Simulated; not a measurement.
Born–Oppenheimer molecular dynamics of BH$_{4}$NO (7 atoms, charge 0, multiplicity 1). It starts from a relaxed structure.

Theory: RKS BHLYP-D4/cc-pVDZ.

| Property | Result |
| --- | --- |
| ensemble | NVE (velocity Verlet) |
| time step | 0.5 fs |
| steps asked | 100 |
| starting velocities drawn for | 700 K |
| seed | 943980 |

Frames 2.5 fs apart, positions in Å.

Velocities at 5 fs (Å/ps):

```
B 1.03 -0.97 -0.81
N 1.24 -2.15 2.20
H 14.13 13.72 -2.13
H -19.69 8.61 -35.61
O -1.73 0.33 1.61
H 8.29 5.02 0.19
H -3.61 7.77 -9.82
```

```xyz
7
Properties=species:S:1:pos:R:3 time_fs=5 energy_less_start_eV=0.315 T=215
B 0.100 -0.199 0.170
N -0.025 0.022 1.494
H -0.792 0.238 2.111
H 0.719 0.237 2.134
O 1.332 -0.303 -0.382
H 1.402 -0.439 -1.323
H -0.844 -0.240 -0.550
7
Properties=species:S:1:pos:R:3 time_fs=7.5 energy_less_start_eV=0.250 T=318
B 0.101 -0.201 0.162
N -0.023 0.018 1.505
H -0.792 0.264 2.076
H 0.733 0.257 2.050
O 1.330 -0.302 -0.378
H 1.410 -0.426 -1.316
H -0.864 -0.226 -0.572
7
Properties=species:S:1:pos:R:3 time_fs=10 energy_less_start_eV=0.111 T=530
B 0.096 -0.202 0.144
N -0.024 0.014 1.521
H -0.861 0.280 2.011
H 0.865 0.281 2.006
O 1.333 -0.302 -0.373
H 1.398 -0.414 -1.310
H -0.888 -0.223 -0.577
7
Properties=species:S:1:pos:R:3 time_fs=12.5 energy_less_start_eV=0.241 T=330
B 0.085 -0.200 0.126
N -0.020 0.013 1.539
H -0.924 0.291 1.934
H 0.923 0.279 1.943
O 1.339 -0.302 -0.368
H 1.373 -0.405 -1.317
H -0.901 -0.231 -0.565
7
Properties=species:S:1:pos:R:3 time_fs=15 energy_less_start_eV=0.331 T=192
B 0.070 -0.196 0.115
N -0.011 0.011 1.552
H -0.917 0.301 1.867
H 0.862 0.262 1.887
O 1.347 -0.303 -0.365
H 1.346 -0.399 -1.317
H -0.912 -0.249 -0.552
7
Properties=species:S:1:pos:R:3 time_fs=17.5 energy_less_start_eV=0.259 T=301
B 0.058 -0.191 0.116
N -0.008 0.005 1.547
H -0.882 0.331 1.851
H 0.853 0.289 1.924
O 1.354 -0.303 -0.363
H 1.330 -0.395 -1.309
H -0.932 -0.272 -0.551
7
Properties=species:S:1:pos:R:3 time_fs=20 energy_less_start_eV=0.218 T=366
B 0.052 -0.186 0.128
N -0.008 -0.005 1.528
H -0.871 0.391 1.901
H 0.874 0.345 2.024
O 1.356 -0.303 -0.363
H 1.329 -0.397 -1.312
H -0.950 -0.296 -0.557
7
Properties=species:S:1:pos:R:3 time_fs=22.5 energy_less_start_eV=0.221 T=360
B 0.055 -0.182 0.142
N -0.005 -0.010 1.510
H -0.829 0.433 1.957
H 0.789 0.355 2.068
O 1.354 -0.303 -0.364
H 1.341 -0.405 -1.317
H -0.944 -0.313 -0.550
7
Properties=species:S:1:pos:R:3 time_fs=25 energy_less_start_eV=0.367 T=137
B 0.065 -0.181 0.151
N -0.006 -0.007 1.503
H -0.764 0.423 1.972
H 0.692 0.324 2.060
O 1.347 -0.302 -0.366
H 1.359 -0.417 -1.310
H -0.915 -0.321 -0.527
7
Properties=species:S:1:pos:R:3 time_fs=27.5 energy_less_start_eV=0.194 T=401
B 0.082 -0.183 0.152
N -0.014 -0.003 1.501
H -0.786 0.396 1.967
H 0.755 0.301 2.091
O 1.337 -0.301 -0.368
H 1.375 -0.434 -1.307
H -0.888 -0.319 -0.505
7
Properties=species:S:1:pos:R:3 time_fs=30 energy_less_start_eV=0.186 T=416
B 0.102 -0.188 0.148
N -0.020 0.006 1.509
H -0.883 0.359 1.953
H 0.850 0.252 2.088
O 1.329 -0.299 -0.370
H 1.383 -0.455 -1.311
H -0.887 -0.312 -0.501
7
Properties=species:S:1:pos:R:3 time_fs=32.5 energy_less_start_eV=0.144 T=477
B 0.117 -0.194 0.142
N -0.023 0.021 1.527
H -0.931 0.291 1.908
H 0.840 0.169 2.014
O 1.325 -0.297 -0.375
H 1.380 -0.478 -1.306
H -0.902 -0.302 -0.514
```

Of the whole run (50 fs, mean temperature of the second half 358 K): The conserved energy stayed within 0.58 meV per atom of its start (net change 0.15 meV per atom), so the integration is sound. A run of 0.05 ps of so small a system gives no equilibrium averages.

Run time: 110 s on 1 thread of Intel(R) Xeon(R) Platinum 8488C (Sapphire Rapids) (shared host), peak memory 0.12 GiB.
